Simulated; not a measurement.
Two structures of C₂H₃Cl₂F, closed shell, reached by relaxing down either side of one saddle point (PBE0-D4/def2-TZVP). Energies are electronic, without zero-point energy. Computed with an electronic-structure code (basis: def2-TZVPP and def2-QZVPP); correlated methods freeze the cores. Extrapolation: Hartree–Fock as exp(−7.88 √X), correlation as X^−2.97. First:

```tsv
atom	x (Å)	y (Å)	z (Å)
F1	-1.0060	-0.9337	-1.0733
C2	0.0637	-0.6807	-0.2840
H3	0.9724	-0.8274	-0.8686
Cl4	0.0962	-1.8643	1.0442
C5	-0.0277	0.6996	0.3112
Cl6	0.0976	1.9293	-0.9611
H7	0.7878	0.8550	1.0141
H8	-0.9841	0.8223	0.8176
```

Second:

```xyz
8
angstrom
F -2.3985 -0.3001 -0.4308
C 0.7546 -0.5395 -0.0953
H 0.9750 -0.7819 -1.1272
Cl 0.7483 -1.8708 0.9785
C 0.5264 0.6996 0.3247
Cl 0.5650 2.0350 -0.7432
H 0.3225 0.9440 1.3595
H -1.4932 -0.1862 -0.2662
```

Task: Which bonds change from the first to the second?

Result: C₂H₃Cl₂F (FC(Cl)CCl) → C₂H₂Cl₂ (ClC=CCl) + HF; bonds formed: F1–H8; bonds broken: F1–C2, C5–H8.

Task: Give the saddle point's structure and its height above each. (Judge from chemistry; the value comes from the calculation.)

Result: Computed: 293.0 kJ/mol above the first and 234.3 kJ/mol above the second (CCSD(T) at an estimated basis limit (MP2 extrapolated from triple and quadruple zeta, plus CCSD(T) − MP2 in triple zeta)).
```tsv
atom	x (Å)	y (Å)	z (Å)
F1	-1.5378	-0.7207	-0.5291
C2	0.3446	-0.5919	-0.1584
H3	0.5842	-0.8081	-1.1910
Cl4	0.5882	-1.8634	0.9243
C5	0.1579	0.7206	0.3126
Cl6	0.5993	2.0235	-0.7586
H7	0.3316	0.9261	1.3612
H8	-1.0678	0.3141	0.0389
```

T1 diagnostic: at most 0.019.

For scale, one of the runs: CCSD(T)/def2-TZVPP, 219 basis functions (an equivalent command: `dft run in.yaml --threads 4`). Hardware: 4 CPU threads, shared host. Wall time 81 s; peak host memory 3.4 GiB.
